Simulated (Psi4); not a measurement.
**Si3H8 (trisilane) at M06-L/6-31G(d) (spherical functions)**

Aim: the vertical singlet–triplet gap of Si3H8 (trisilane) at M06-L/6-31G* (spherical functions), from 2 runs. 

Program for the calculation: Psi4 1.11.

## (1) Starting point

Si3H8 has 11 atoms, charge 0, and is taken as a singlet. SMILES: `[SiH3][SiH2][SiH3]`. The shape is that of a PBE0-D4/def2-TZVP optimisation.

Bond lengths: Si1–Si2 2.338 Å, Si2–Si3 2.338 Å, Si1–H4 1.488 Å, Si1–H5 1.488 Å, Si1–H6 1.488 Å, Si2–H7 1.490 Å, Si2–H8 1.490 Å, Si3–H9 1.488 Å, Si3–H10 1.488 Å, Si3–H11 1.488 Å. Some angles: Si1–Si2–Si3 110.4°, Si1–Si2–H7 109.6°, Si1–Si2–H8 109.6°, Si3–Si2–H7 109.6°, Si3–Si2–H8 109.6°, Si2–Si1–H4 111.2°, Si2–Si1–H5 109.8°, Si2–Si1–H6 109.8°, Si2–Si3–H9 109.8°, Si2–Si3–H10 109.8°.

## (2) Energy and gradient at M06-L/6-31G(d) (spherical functions)

Contents of calc.in:

```
memory 2200 mb

molecule system {
  0 1
  Si    -1.292570     1.366730    -0.525270
  Si    -0.462570    -0.807300    -0.296320
  Si     1.631930    -0.774400     0.742750
  H     -2.625850     1.367720    -1.185120
  H     -0.354030     2.180440    -1.344070
  H     -1.422540     2.000090     0.814640
  H     -0.343400    -1.440160    -1.640160
  H     -1.410380    -1.620800     0.516390
  H      1.515950    -0.154940     2.090430
  H      2.583820     0.031780    -0.068050
  H      2.179610    -2.149160     0.894770
  symmetry c1
  no_reorient
  no_com
}

set globals {
  basis                6-31G*
  reference            rks
  puream               true
  e_convergence        1e-09
  d_convergence        1e-08
  scf_type             pk
  dft_radial_points    99
  dft_spherical_points 590
}

e_tot, wfn = gradient("m06-l", return_wfn=True)
```

The run is started by

```console
$ psi4 -i calc.in -o calc.out -n 1
```

calc.out:

```text
Psi4 1.11 release

gradient() will perform analytic gradient computation.

   => Loading Basis Set <=

    Name: 6-31G*
    Role: ORBITAL
    Keyword: BASIS

         ---------------------------------------------------------
                                   SCF
                              RKS Reference
                        1 Threads,   2098 MiB Core
         ---------------------------------------------------------

  ==> Geometry <==

    Molecular point group: c1
    Full point group: C1

    Geometry (in Angstrom), charge = 0, multiplicity = 1:

       Center              X                  Y                   Z               Mass
    ------------   -----------------  -----------------  -----------------  -----------------
         SI          -1.292570000000     1.366730000000    -0.525270000000    27.976926534650
         SI          -0.462570000000    -0.807300000000    -0.296320000000    27.976926534650
         SI           1.631930000000    -0.774400000000     0.742750000000    27.976926534650
         H           -2.625850000000     1.367720000000    -1.185120000000     1.007825032230
         H           -0.354030000000     2.180440000000    -1.344070000000     1.007825032230
         H           -1.422540000000     2.000090000000     0.814640000000     1.007825032230
         H           -0.343400000000    -1.440160000000    -1.640160000000     1.007825032230
         H           -1.410380000000    -1.620800000000     0.516390000000     1.007825032230
         H            1.515950000000    -0.154940000000     2.090430000000     1.007825032230
         H            2.583820000000     0.031780000000    -0.068050000000     1.007825032230
         H            2.179610000000    -2.149160000000     0.894770000000     1.007825032230

  Running in c1 symmetry.

  Rotational constants: A =      0.30050  B =      0.06740  C =      0.05841 [cm^-1]
  Rotational constants: A =   9008.88859  B =   2020.46162  C =   1751.13319 [MHz]
  Nuclear repulsion =  193.117837117706443

  Charge       = 0
  Multiplicity = 1
  Electrons    = 50
  Nalpha       = 25
  Nbeta        = 25

  ==> Algorithm <==

  SCF Algorithm Type is PK.
  DIIS enabled.
  MOM disabled.
  Fractional occupation disabled.
  Guess Type is SAD.
  Energy threshold   = 1.00e-09
  Density threshold  = 1.00e-08
  Integral threshold = 1.00e-12

  ==> Primary Basis <==

  Basis Set: 6-31G*
    Blend: 6-31G*
    Number of shells: 40
    Number of basis functions: 70
    Number of Cartesian functions: 73
    Spherical Harmonics?: true
    Max angular momentum: 2

  ==> DFT Potential <==

   => LibXC <=

    Version 7.1.2

   => Composite Functional: M06-L <=

    M06-L Meta-GGA XC Functional

    Deriv               =              1
    GGA                 =           TRUE
    Meta                =           TRUE

    Exchange Hybrid     =          FALSE
    MP2 Hybrid          =          FALSE

   => Exchange Functionals <=

    1.0000   XC_MGGA_X_M06_L

   => Correlation Functionals <=

    1.0000   XC_MGGA_C_M06_L

   => LibXC Density Thresholds  <==

    XC_MGGA_C_M06_L:  1.00E-12
    XC_MGGA_X_M06_L:  1.00E-15

   => Molecular Quadrature <=

    Radial Scheme          =       TREUTLER
    Pruning Scheme         =           NONE
    Nuclear Scheme         =       TREUTLER

    Blocking Scheme        =         OCTREE
    BS radius alpha        =              1
    Pruning alpha          =              1
    Radial Points          =             99
    Spherical Points       =            590
    Total Points           =         607948
    Total Blocks           =           4289
    Max Points             =            256
    Max Functions          =             68
    Weights Tolerance      =       1.00E-15

  ==> Integral Setup <==

  Using in-core PK algorithm.
   Calculation information:
      Number of atoms:                  11
      Number of AO shells:              40
      Number of primitives:            113
      Number of atomic orbitals:        73
      Number of basis functions:        70

      Integral cutoff                 1.00e-12
      Number of threads:                 1

  Performing in-core PK
  Using 6177710 doubles for integral storage.
  We computed 293415 shell quartets total.
  Whereas there are 336610 unique shell quartets.

  ==> DiskJK: Disk-Based J/K Matrices <==

    J tasked:                  Yes
    K tasked:                   No
    wK tasked:                  No
    Memory [MiB]:              183
    Schwarz Cutoff:          1E-12

  Cached 50.0% of DFT collocation blocks in 1.190 [GiB].

  Minimum eigenvalue in the overlap matrix is 5.1381257183E-03.
  Reciprocal condition number of the overlap matrix is 1.1563641373E-03.
    Using symmetric orthogonalization.

  ==> Pre-Iterations <==

  SCF Guess: Superposition of Atomic Densities via on-the-fly atomic UHF (no occupation information).

   -------------------------
    Irrep   Nso     Nmo
   -------------------------
     A         70      70
   -------------------------
    Total      70      70
   -------------------------

  ==> Iterations <==

                        Total Energy        Delta E     RMS |[F,P]|

   @RKS iter SAD:  -872.61091719063336   -8.72611e+02   0.00000e+00
   @RKS iter   1:  -873.14300716428909   -5.32090e-01   4.02192e-03 DIIS/ADIIS
   @RKS iter   2:  -873.15968541252857   -1.66782e-02   3.81445e-03 DIIS/ADIIS
   @RKS iter   3:  -873.21356454291436   -5.38791e-02   3.79327e-04 DIIS/ADIIS
   @RKS iter   4:  -873.21405672893172   -4.92186e-04   1.93932e-04 DIIS/ADIIS
   @RKS iter   5:  -873.21421005796265   -1.53329e-04   3.13521e-05 DIIS
   @RKS iter   6:  -873.21421373887165   -3.68091e-06   4.67692e-06 DIIS
   @RKS iter   7:  -873.21421381843720   -7.95656e-08   1.34864e-06 DIIS
   @RKS iter   8:  -873.21421382628091   -7.84371e-09   4.63503e-07 DIIS
   @RKS iter   9:  -873.21421382736958   -1.08867e-09   4.09106e-08 DIIS
   @RKS iter  10:  -873.21421382737526   -5.68434e-12   3.80144e-09 DIIS
  Energy and wave function converged.

  ==> Post-Iterations <==

   Electrons on quadrature grid:
      Ntotal   =   49.9999979501 ; deviation = -2.050e-06

    Orbital Energies [Eh]
    ---------------------

    Doubly Occupied:

       1A    -65.809836     2A    -65.809825     3A    -65.804393
       4A     -5.236356     5A     -5.236348     6A     -5.231672
       7A     -3.545018     8A     -3.545014     9A     -3.544874
      10A     -3.544870    11A     -3.544832    12A     -3.544831
      13A     -3.540256    14A     -3.540162    15A     -3.540042
      16A     -0.545143    17A     -0.504623    18A     -0.457213
      19A     -0.347005    20A     -0.335991    21A     -0.327349
      22A     -0.326765    23A     -0.314453    24A     -0.285380
      25A     -0.261014

    Virtual:

      26A     -0.010419    27A     -0.001452    28A      0.013521
      29A      0.020631    30A      0.029990    31A      0.078654
      32A      0.079325    33A      0.103233    34A      0.114059
      35A      0.124014    36A      0.192564    37A      0.196816
      38A      0.229396    39A      0.241217    40A      0.251856
      41A      0.256701    42A      0.261076    43A      0.277768
      44A      0.303183    45A      0.309234    46A      0.452422
      47A      0.458990    48A      0.471180    49A      0.496556
      50A      0.572720    51A      0.608044    52A      0.621023
      53A      0.640608    54A      0.666365    55A      0.675100
      56A      0.676675    57A      0.699952    58A      0.702721
      59A      0.708390    60A      0.751851    61A      0.798049
      62A      0.901577    63A      1.071311    64A      1.153236
      65A      1.170740    66A      1.186542    67A      1.191504
      68A      1.204616    69A      1.224490    70A      1.229441

    Final Occupation by Irrep:
              A
    DOCC [    25 ]
    NA   [    25 ]
    NB   [    25 ]

  @RKS Final Energy:  -873.21421382737526

   => Energetics <=

    Nuclear Repulsion Energy =            193.1178371177064435
    One-Electron Energy =               -1593.6419972752173635
    Two-Electron Energy =                 593.0733046594863254
    DFT Exchange-Correlation Energy =     -65.7633583293506376
    Empirical Dispersion Energy =           0.0000000000000000
    VV10 Nonlocal Energy =                  0.0000000000000000
    Total Energy =                       -873.2142138273752607

Computation Completed

Properties will be evaluated at   0.000000,   0.000000,   0.000000 [a0]

Properties computed using the SCF density matrix

 Multipole Moments:

 ------------------------------------------------------------------------------------
     Multipole            Electronic (a.u.)      Nuclear  (a.u.)        Total (a.u.)
 ------------------------------------------------------------------------------------

 L = 1.  Multiply by 2.5417464519 to convert [e a0] to [Debye]
 Dipole X            :          3.0129772           -3.0268877           -0.0139105
 Dipole Y            :          5.2568027           -5.2810475           -0.0242448
 Dipole Z            :          1.9279745           -1.9368370           -0.0088625
 Magnitude           :                                                    0.0293233

 ------------------------------------------------------------------------------------

	total time  =         33 seconds =       0.55 minutes

         ------------------------------------------------------------
                                   SCF GRAD
         ------------------------------------------------------------

  ==> Geometry <==

    Molecular point group: c1
    Full point group: C1

    Geometry (in Angstrom), charge = 0, multiplicity = 1:

       Center              X                  Y                   Z               Mass
    ------------   -----------------  -----------------  -----------------  -----------------
         SI          -1.292570000000     1.366730000000    -0.525270000000    27.976926534650
         SI          -0.462570000000    -0.807300000000    -0.296320000000    27.976926534650
         SI           1.631930000000    -0.774400000000     0.742750000000    27.976926534650
         H           -2.625850000000     1.367720000000    -1.185120000000     1.007825032230
         H           -0.354030000000     2.180440000000    -1.344070000000     1.007825032230
         H           -1.422540000000     2.000090000000     0.814640000000     1.007825032230
         H           -0.343400000000    -1.440160000000    -1.640160000000     1.007825032230
         H           -1.410380000000    -1.620800000000     0.516390000000     1.007825032230
         H            1.515950000000    -0.154940000000     2.090430000000     1.007825032230
         H            2.583820000000     0.031780000000    -0.068050000000     1.007825032230
         H            2.179610000000    -2.149160000000     0.894770000000     1.007825032230

  Nuclear repulsion =  193.117837117706443

  ==> Basis Set <==

  Basis Set: 6-31G*
    Blend: 6-31G*
    Number of shells: 40
    Number of basis functions: 70
    Number of Cartesian functions: 73
    Spherical Harmonics?: true
    Max angular momentum: 2

  ==> DirectJKGrad: Integral-Direct SCF Gradients <==

    Gradient:                    1
    J tasked:                  Yes
    K tasked:                   No
    wK tasked:                  No
    Integrals threads:           1
    Schwarz Cutoff:          1E-12

  ==> DFT Potential <==

   => LibXC <=

    Version 7.1.2

   => Composite Functional: M06-L <=

    M06-L Meta-GGA XC Functional

    Deriv               =              1
    GGA                 =           TRUE
    Meta                =           TRUE

    Exchange Hybrid     =          FALSE
    MP2 Hybrid          =          FALSE

   => Exchange Functionals <=

    1.0000   XC_MGGA_X_M06_L

   => Correlation Functionals <=

    1.0000   XC_MGGA_C_M06_L

   => LibXC Density Thresholds  <==

    XC_MGGA_C_M06_L:  1.00E-12
    XC_MGGA_X_M06_L:  1.00E-15

   => Molecular Quadrature <=

    Radial Scheme          =       TREUTLER
    Pruning Scheme         =           NONE
    Nuclear Scheme         =       TREUTLER

    Blocking Scheme        =         OCTREE
    BS radius alpha        =              1
    Pruning alpha          =              1
    Radial Points          =             99
    Spherical Points       =            590
    Total Points           =         607948
    Total Blocks           =           4289
    Max Points             =            256
    Max Functions          =             68
    Weights Tolerance      =       1.00E-15

  -Total Gradient:
     Atom            X                  Y                   Z
    ------   -----------------  -----------------  -----------------
       1        0.000368398231     0.000757390047     0.000243887619
       2       -0.000479775610    -0.000840236558    -0.000307220064
       3        0.000458691288     0.000685613510     0.000283301989
       4       -0.001736718988    -0.000505980992    -0.000902188442
       5        0.001285054124     0.000748291280    -0.001183803580
       6       -0.000203489076     0.000496382235     0.001821596701
       7        0.000387964631    -0.000378899289    -0.001538895637
       8       -0.000954487862    -0.000607957555     0.001179046233
       9       -0.000463405112     0.000681517048     0.001714949334
      10        0.001023806343     0.000944536752    -0.001292489133
      11        0.000304362251    -0.001997103630    -0.000024148080

	total time  =          7 seconds =       0.12 minutes

    Psi4 run time: 0:00:40.59
```

Run time: 42 s. Hardware: 1 thread of AMD EPYC 7R43 (Zen 3), shared host; peak memory 1.5 GiB.

(Continued in part 2 of 2.)
